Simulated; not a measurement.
`CSC(=O)CCl` + H–F → `FCCl` + `CSC=O`  (substitution at a C–C bond)

Calculated with an electronic-structure code (gas phase, PBE0-D4/def2-TZVP geometries, no zero-point term in ΔE). CCSD(T)/CBS is the MP2 limit (def2-TZVPP, def2-QZVPP) plus CCSD(T) − MP2 in def2-TZVPP, frozen cores. This one scheme is used for every species. DFT in def2-TZVPP. B3LYP here is the variant with VWN-RPA as its local correlation; programs differ in this. HSE06 is defined as in plane-wave codes. One conformer a species, not always the lowest.

```
             level  ΔE (kcal/mol)  difference from CCSD(T)/CBS
       LDA (SPW92)           12.8                         -2.5
            PBE-D4           11.8                         -3.5
         revPBE-D4           13.0                         -2.3
           BLYP-D4           10.8                         -4.5
         r2SCAN-D4           11.5                         -3.8
            B97M-V           11.0                         -4.3
           PBE0-D4           12.9                         -2.4
          B3LYP-D4           11.5                         -3.8
        r2SCANh-D4           12.0                         -3.3
        r2SCAN0-D4           12.6                         -2.7
          HSE06-D4           12.9                         -2.4
      CAM-B3LYP-D4           11.0                         -4.3
           ωB97X-V           11.4                         -3.9
            B2PLYP           11.4                         -3.9
          PBE-QIDH           14.1                         -1.2
               PBE           10.0                         -5.3
            revPBE            8.8                         -6.5
              BLYP            7.1                         -8.2
            r2SCAN           11.0                         -4.3
              PBE0           11.3                         -4.0
             B3LYP            8.6                         -6.7
           r2SCANh           11.4                         -3.9
           r2SCAN0           12.0                         -3.3
             HSE06           11.3                         -4.0
             BHLYP            9.5                         -5.8
         CAM-B3LYP            9.3                         -6.0
           LC-ωPBE           11.6                         -3.7
       HF/def2-SVP            6.5                         -8.8
      MP2/def2-SVP           13.7                         -1.6
     CCSD/def2-SVP           10.9                         -4.4
  CCSD(T)/def2-SVP           11.4                         -3.9
     HF/def2-TZVPP            8.0                         -7.3
SCS-MP2/def2-TZVPP           14.4                         -0.9
   CCSD/def2-TZVPP           13.4                         -1.9
CCSD(T)/def2-TZVPP           14.2                         -1.1
     HF/def2-QZVPP            7.9                         -7.4
    MP2/def2-QZVPP           17.5                          2.2
SCS-MP2/def2-QZVPP           15.0                         -0.3
     MP2/CBS(def2)           18.0                          2.7
    CCSD/CBS(def2)           14.5                         -0.8
       CCSD(T)/CBS           15.3                            0
```

**Question.** What do rigid-rotor, harmonic-oscillator terms from PBE0-D4/def2-TZVP frequencies (298.15 K, 1 bar) make of the CCSD(T)/CBS value? (An estimate is asked.)

**Answer.** The program gave: ΔZPE = +1.2 kcal/mol, ΔH = +15.6 kcal/mol, ΔS = 21 J/(mol·K), ΔG = +14.1 kcal/mol. Modes under 50 cm⁻¹ make the entropy rough.

Largest T1 diagnostic among the species: 0.016.

The D4 term adds +2.9 kcal/mol with B3LYP and +1.6 kcal/mol with PBE0; it sums over pairs of atoms, weighted by their polarisabilities, and B3LYP, whose exchange is more repulsive, gets the larger term. In def2-TZVPP, CCSD(T) changes the Hartree–Fock value by +6.2 kcal/mol (the triples alone add +0.8 kcal/mol) and MP2 changes it by +8.9 kcal/mol.

CCSD(T)/CBS has its own doubt, a few kJ/mol and more with outer-core shells, so smaller differences from it don't rank the levels.

Wall-clock times of runs on species here (2 to 11 atoms): BLYP-D4/def2-TZVPP single point (4 runs), 0.15 to 2.2 s each; PBE-D4/def2-TZVPP single point (4 runs), 0.2 to 2.7 s each; LC-wPBE/def2-TZVPP single point (3 runs), 0.7 to 2.8 s each; r2SCAN-D4/def2-TZVPP single point (4 runs), 0.5 to 5.5 s each; MP2/def2-QZVPP single point (2 runs), 17 to 28 s each; PBE0-D4/def2-TZVP vibrational analysis (4 runs), 1.2 s to 3.3 min each. They ran on 2 to 4 threads of Arm Neoverse V1 or Arm Neoverse V2 (where recorded). Some hosts were shared with other jobs. The program was a development build.
